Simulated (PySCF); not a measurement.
All values below come from PBE-D3(BJ)/def2-TZVP // PBE0-D3(BJ)/def2-SVP (PySCF). All species are isolated molecules in the gas phase. 

Reference species (SMILES): `N` (neutral, multiplicity 1).

```json
{
 "HOMO–LUMO gap": "6.26 eV",
 "dipole_moment": "1.75 D"
}
```

Changed species: `c1ccncc1` (free base pyridine; the reference has free base NH3).

Q: Give the shifts of the HOMO–LUMO gap and dipole moment.

A: the HOMO–LUMO gap falls by 2.21 eV, to 4.05 eV; the dipole moment rises by 0.40 D, to 2.15 D.
